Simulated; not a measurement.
Saddle point of C$_{2}$H$_{4}$ClF, singlet (C₂H₄ClF (CC(F)Cl) → C₂H₃Cl (C=CCl) + HF; bonds formed: F1–H8; bonds broken: F1–C2, C5–H8), PBE0-D4/def2-TZVP structure:

F1  (-1.224, -0.721, 1.044)
C2  (0.421, -0.522, 0.021)
Cl3  (0.303, -1.752, -1.134)
H4  (0.983, -0.803, 0.901)
C5  (0.078, 0.803, -0.273)
H6  (0.570, 1.569, 0.316)
H7  (-0.186, 1.048, -1.294)
H8  (-0.945, 0.378, 0.417)
(Å)

Energies are electronic, without zero-point energy. Barriers and step energies count from the start structure reached by relaxing down the imaginary mode; all methods use the PBE0-D4 structures, on which another method's saddle can fall below an end. Basis: def2-TZVPP, with def2-QZVPP for the basis limit; cores frozen in the correlated methods. B3LYP uses VWN-RPA correlation. Extrapolation: Hartree–Fock as exp(−7.88 √X), correlation as X^−2.97.

```json
{"method": "SPW92", "barrier (eV)": "2.378", "step energy (eV)": "0.932"}
{"method": "PBE-D4", "barrier (eV)": "2.424", "step energy (eV)": "0.681"}
{"method": "BLYP-D4", "barrier (eV)": "?", "step energy (eV)": "0.533"}
{"method": "r2SCAN-D4", "barrier (eV)": "2.644", "step energy (eV)": "0.778"}
{"method": "B97M-V", "barrier (eV)": "2.791", "step energy (eV)": "0.779"}
{"method": "PBE0-D4", "barrier (eV)": "2.796", "step energy (eV)": "0.782"}
{"method": "B3LYP-D4", "barrier (eV)": "?", "step energy (eV)": "0.637"}
{"method": "r2SCAN0-D4", "barrier (eV)": "2.910", "step energy (eV)": "0.829"}
{"method": "BHLYP-D4", "barrier (eV)": "3.098", "step energy (eV)": "0.765"}
{"method": "CAM-B3LYP-D4", "barrier (eV)": "2.842", "step energy (eV)": "0.764"}
{"method": "wB97X-V", "barrier (eV)": "2.930", "step energy (eV)": "0.858"}
{"method": "wB97M-V", "barrier (eV)": "2.832", "step energy (eV)": "0.749"}
{"method": "B2PLYP", "barrier (eV)": "2.783", "step energy (eV)": "0.639"}
{"method": "PBE-QIDH", "barrier (eV)": "2.986", "step energy (eV)": "0.799"}
{"method": "RPA on PBE", "barrier (eV)": "?", "step energy (eV)": "0.669"}
{"method": "HF", "barrier (eV)": "3.596", "step energy (eV)": "0.764"}
{"method": "MP2", "barrier (eV)": "2.895", "step energy (eV)": "0.613"}
{"method": "CCSD", "barrier (eV)": "3.113", "step energy (eV)": "0.667"}
{"method": "CCSD(T)", "barrier (eV)": "2.944", "step energy (eV)": "0.633"}
```

(1) Fill in the withheld barriers. (Judge from chemistry; the value comes from the calculation.)

T1 diagnostic: at most 0.020.

## Answers

(1) By the calculation: B3LYP-D4 2.710; RPA on PBE 2.859; BLYP-D4 2.409 eV. Each is the energy of the saddle less that of the start structure, by the same method.

For comparison, the barrier by CCSD(T) at an estimated basis limit (MP2 extrapolated from triple and quadruple zeta, plus CCSD(T) − MP2 in triple zeta) is 2.898 eV.

For scale, one of the runs: CCSD(T)/def2-TZVPP, 191 basis functions, launched by `dft run in.yaml --threads 2 --pin off --events-out ev --progress --plain --max-ram 4352MiB`. Hardware: 2 CPU threads of an Arm Neoverse V2, shared host. Wall time 72 s; peak host memory 2.2 GiB.
